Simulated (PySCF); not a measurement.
Input for PySCF:
```python
from pyscf import gto, scf, mp

mol = gto.Mole()
mol.atom = '''
    C     0.12758253    0.83909514   -0.40587053
    O     0.01305692   -0.00449006    0.83668314
    C     0.01266963   -0.63253186   -0.40519283
    H    -0.93552180    1.24899715   -0.58229583
    H    -0.91341079   -1.19766682   -0.63989719
    H     0.90296421   -1.25478943   -0.60489199
'''
mol.basis = 'sto-3g'
mol.spin = 1
mol.verbose = 3
mol.build()

mf = scf.UHF(mol)
mf.kernel()

pt = mp.MP2(mf)
pt.kernel()
print('E(MP2) = %.10f' % pt.e_tot)
mf.analyze()
```

### Question
What does this run give for the nuclear repulsion energy, number of basis functions, SCF-reference HOMO energy?

### Answer

```json
{
  "nuclear_repulsion_energy": "67.5012 Eh",
  "number_of_basis_functions": "18",
  "SCF-reference HOMO energy": "-9.68 eV"
}
```

These values belong to the state on which the SCF converged, which isn't shown to be the lowest.
